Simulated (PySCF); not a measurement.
Compound: 1,1-difluoro-2-chlorocyclopropane, C₃H₃ClF₂.
SMILES with atom numbers: `[F:1][C:2]1([F:3])[CH2:4][C@H:5]1[Cl:6]` (hydrogens: H7, H8 on C4; H9 on C5)

The same species was optimised twice, with GFN2-xTB and with PBE0-D3(BJ)/def2-SVP (PySCF), and the same property calculations (PySCF, gas phase) were run on both structures.

```csv
coordinate,GFN2-xTB,PBE0-D3(BJ)/def2-SVP,change
F1–C2 (Å),1.347,1.336,-0.011
C4–C5 (Å),1.514,1.525,+0.011
C2–C5 (Å),1.494,1.483,-0.011
C2–F3 (Å),1.339,1.329,-0.010
C2–C4 (Å),1.489,1.479,-0.010
C5–Cl6 (Å),1.753,1.746,-0.007
F1–C2–F3 (°),108.5,110.4,+1.9
F3–C2–C5 (°),121.5,119.7,-1.8
F3–C2–C4 (°),120.7,119.5,-1.2
C4–C2–C5 (°),61.0,62.0,+1.0
C4–C5–Cl6 (°),119.3,120.1,+0.8
C2–C4–C5 (°),59.6,59.2,-0.4
C2–C5–Cl6 (°),119.6,120.1,+0.5
C2–C5–C4 (°),59.3,58.9,-0.4
```

Rotational constants: A = 5552, B = 1920, C = 1741 MHz (GFN2-xTB) against A = 5580, B = 1945, C = 1768 MHz (PBE0-D3(BJ)/def2-SVP). Point groups within 0.08 Å: C1 and C1. Atoms that the bonding makes alike are paired by their places after alignment.

On the GFN2-xTB structure: HOMO (eV) -8.26 [PBE0/pcSseg-1]; LUMO (eV) 0.22 [PBE0/pcSseg-1]; dipole (D) 2.21 [PBE0/pcSseg-1]; GIAO shielding of F1 (ppm) 315.2 [PBE0/pcSseg-1]; GIAO shielding of C2 (ppm) 70.5 [PBE0/pcSseg-1]; GIAO shielding of F3 (ppm) 330.8 [PBE0/pcSseg-1]; GIAO shielding of C4 (ppm) 163.6 [PBE0/pcSseg-1]; GIAO shielding of C5 (ppm) 146.0 [PBE0/pcSseg-1]; GIAO shielding of Cl6 (ppm) 840.3 [PBE0/pcSseg-1].

What do these properties become on the PBE0-D3(BJ)/def2-SVP structure?

```tsv
property	level	on GFN2-xTB	on PBE0-D3(BJ)/def2-SVP	change
HOMO (eV)	PBE0/pcSseg-1	-8.26	-8.24	+0.02
LUMO (eV)	PBE0/pcSseg-1	0.22	0.33	+0.11
dipole (D)	PBE0/pcSseg-1	2.21	2.13	-0.08
energy, GFN2-xTB geometry as zero (kcal/mol)	PBE0/pcSseg-1	0.0	-0.4	-0.4
GIAO shielding of F1 (ppm)	PBE0/pcSseg-1	315.2	319.4	+4.2
GIAO shielding of C2 (ppm)	PBE0/pcSseg-1	70.5	73.5	+3.0
GIAO shielding of F3 (ppm)	PBE0/pcSseg-1	330.8	334.0	+3.2
GIAO shielding of C4 (ppm)	PBE0/pcSseg-1	163.6	161.7	-1.9
GIAO shielding of C5 (ppm)	PBE0/pcSseg-1	146.0	146.1	+0.1
GIAO shielding of Cl6 (ppm)	PBE0/pcSseg-1	840.3	847.5	+7.2
```

The heavy atoms differ by 0.021 Å rms after alignment. Among bonds between heavy atoms F1–C2, C2–F3, C2–C4, C2–C5 and C4–C5 change most and about equally (-0.011 to +0.011 Å). Changes are differences of the printed values. Neither structure is proved a minimum here.

Wall times with 9 atoms in the input: PBE0/pcSseg-1 NMR shielding (2 runs), 15 s each; PBE0-D3(BJ)/def2-SVP geometry optimisation, 32 s. They ran on one thread (processor not recorded). This isn't a like-for-like benchmark.
